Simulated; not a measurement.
# H2Ge–CH, doublet along the twist about Ge1-C2

Starting geometry (PBE0/def2-TZVP stationary point for this spin, not checked as a minimum):

```xyz
5

Ge    0.0000    0.0092    0.2522
C     0.0000   -0.0927   -1.4952
H     0.0000    1.3363    1.0110
H     0.0000   -1.2530    1.1023
H     0.0000    0.3560   -2.4747
```

From there one end is turned about the bond, all else rigid; atoms are numbered as listed. Energies are in kcal/mol, counted from the starting geometry at the same level.

Basis cc-pVDZ. Only valence electrons are correlated (noble-gas cores and the filled d shells of p-block atoms frozen). Prefix R: restricted or restricted open-shell reference; prefix U: unrestricted. No spin–orbit coupling is included, and no scalar relativity.

Unrestricted rows (U) aren't spin-pure: their determinants' ⟨S²⟩ exceeds S(S+1) by up to 0.60, so they mix in states of higher spin, at the starting point too.

Full CI isn't at hand for all of this; RCCSDT(Q) serves as the reference, and is uncertain by about the last step of the cluster series. The frozen core follows each run's orbitals, which can shift R against U totals by a few meV for light atoms and by up to 0.1 eV past Ca.

| twist about Ge1-C2 (°) | RCCSDT(Q) | error RHF | error RMP2 | error UMP2 | error RCCSD(T) | error BCCD(T) | error UCCSDT(Q) |
| --- | --- | --- | --- | --- | --- | --- | --- |
| 0.0 | 0.0 | 0.0 | 0.0 | 0.0 | 0.0 | 0.0 | 0.0 |
| 15.5 | 0.2 | 0.1 | 0.0 | 0.0 | 0.0 | 0.0 | 0.0 |
| 27.2 | 0.5 | 0.3 | 0.0 | 0.1 | 0.0 | 0.0 | 0.0 |
| 43.2 | 1.2 | 0.7 | 0.1 | 0.3 | 0.0 | 0.0 | 0.0 |
| 62.4 | 2.2 | 1.3 | 0.2 | 0.4 | 0.0 | 0.1 | 0.0 |
| 76.0 | 2.6 | 1.6 | 0.3 | 0.4 | 0.1 | 0.1 | 0.0 |
| 90.0 | 2.9 | 1.7 | 0.4 | 0.4 | 0.1 | 0.1 | 0.0 |
| 120.0 | 2.1 | 1.2 | 0.3 | 0.4 | 0.0 | 0.1 | 0.0 |
| 150.0 | 0.8 | 0.4 | 0.1 | 0.2 | 0.0 | 0.0 | 0.0 |
| 180.0 | 0.1 | 0.0 | 0.0 | 0.0 | 0.0 | 0.0 | 0.0 |

Errors are those of relative energies. In total energy the starting point itself misses RCCSDT(Q) by: RHF 161.9, RMP2 29.7, UMP2 36.8, RCCSD(T) 1.3, BCCD(T) 1.4, UCCSDT(Q) 0.0 kcal/mol.

Spread of the error over the points with a reference, to 180.0 ° (largest less smallest): UCCSDT(Q) 0.0, RCCSD(T) 0.1, BCCD(T) 0.1, RMP2 0.4, UMP2 0.4, RHF 1.7 kcal/mol.

Timing: 178 timed runs behind this (inputs of 5 atoms) needed 1.4 to 94 s of wall time each (median 3.6 s), on one thread of Arm Neoverse V1. For example: PBE/cc-pVDZ (10 runs), 1.7 to 1.9 s each; PBE0/cc-pVDZ (10 runs), 3 to 3.9 s each; BCCD(T)/cc-pVDZ (10 runs), 11 to 13 s each; CCSD(T)/cc-pVDZ (20 runs), 11 to 18 s each; CCSDT(Q)/cc-pVDZ (20 runs), 44 to 94 s each. Launch command: `dft run in.yaml --threads 1 --pin off --events-out ev --progress --plain --max-ram 2393MiB`. Each time covers all that its run computed. The hosts were shared, so the times are rough. The program was a development build.
